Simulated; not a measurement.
CH₂O₂, charge -1, doublet, at a GFN2-xTB geometry (a state made from the parent by changing its charge; the spin is typed, not shown lowest) (a gas-phase anion, which may not be bound at this level). Base run: BLYP/def2-SV(P).

The program was given this input:
Input:
```yaml
crystal:
  periodic: [false, false, false]
  atoms:
    - {symbol: O, position_ang: [0.88165186, -0.79800338, -0.04541124]}
    - {symbol: C, position_ang: [-0.44999146, -0.19581427, 0.20339102]}
    - {symbol: O, position_ang: [-0.57442091, 1.06337156, -0.05525830]}
    - {symbol: H, position_ang: [1.43328073, -0.02488347, -0.20621193]}
    - {symbol: H, position_ang: [-1.19117966, -0.92317640, -0.20877782]}
basis:
  gaussian:
    orbitals: def2-SV_P_.json
hamiltonian:
  xc: blyp
total_charge: -1
magnetization: {spin_polarized: true, initial_magnetization: 1}
```
The basis file holds def2-SV(P) in the JSON format of the Basis Set Exchange.

The base run was repeated with changes; each row names its change, and settings that it needs were set with it.

| change | ΔE vs base (eV) | <S^2> |
|---|---|---|
| base | 0.00 | 0.751 |
| charge = 0; multiplicity = 3 | 2.35 | 2.003 |
| reference = restricted open-shell | 0.02 | 0.750 |
| charge = -1; multiplicity = 6 | 14.51 | 8.756 |
| charge = 0; multiplicity = 3; reference = restricted open-shell | 2.40 | 2.000 |
| charge = -2; multiplicity = 1 | 9.51 | 0.000 |
| charge = -1; multiplicity = 4 | 6.15 | 3.754 |
| charge = 0; multiplicity = 1 | -1.03 | 0.000 |
| charge = -1; multiplicity = 4; reference = restricted open-shell | 6.20 | 3.750 |
| charge = -1; multiplicity = 6; reference = restricted open-shell | 14.60 | 8.750 |
| charge = 1; multiplicity = 2 | 9.98 | 0.756 |

All states are at the same geometry, so the differences are vertical. Another spin state of an ion may lie lower. Anions depend strongly on diffuse functions, and one that lies above the neutral species isn't bound at this level. A row whose <S^2> is well above S(S+1) is a mixture of spin states.
